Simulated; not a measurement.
Stretching the P1–H2 bond in PH3 (SMILES P) (multiplicity 1 held, fragments rigid). Energies count from the point at 1.419 Å.
Geometry at that point (charge 0, multiplicity 1):
```xyz
4

P     -0.00103     0.00010     0.12823
H     -0.48091     1.08788    -0.64594
H      1.19075    -0.12374    -0.63151
H     -0.69435    -0.96568    -0.64601
```

R- and RO- levels are restricted; in cc, def2 and unpolarised 6-31G sets they are followed outwards from rest. Unrestricted levels (U-) break spin symmetry where that is lower. Full CI gives the lowest state of the spin. Levels need not reach the same state.

Frozen-core correlation.

The values were computed with an electronic-structure code. Values without a source in brackets are computed.

The comparison value is 67.49 kcal/mol (FCI/6-31G). Full CI is exact for the correlated electrons in its own basis alone.

Task: Order these levels by the size of their error in the energy at R = 4.540 Å, against full CI in the same basis, smallest first: R-CCSD(T)/6-31G, R-MP2/6-31G, U-HF/6-31G, R-HF/6-31G, R-SCS-MP2/6-31G. Give each level's value less the comparison value.

Result: R-CCSD(T)/6-31G (-3.17 kcal/mol), R-SCS-MP2/6-31G (11.06 kcal/mol), U-HF/6-31G (-13.32 kcal/mol), R-MP2/6-31G (24.13 kcal/mol), R-HF/6-31G (98.41 kcal/mol)

R-CCSD(T) comes first here, but restricted coupled cluster breaks down this far along a bond-breaking curve (largest doubles amplitude 0.94): its fall below full CI is a failure of the method, not the bond's true energy.

Doubts at one or more of the structures used: other coupled-cluster roots lie near (R-CCSD(T)/6-31G); T1 above 0.05 (R-CCSD(T)/6-31G); a restricted determinant that unrestricted orbitals would lower (R-CCSD(T)/6-31G, R-MP2/6-31G, R-HF/6-31G, R-SCS-MP2/6-31G); a spin-contaminated determinant (U-HF/6-31G).
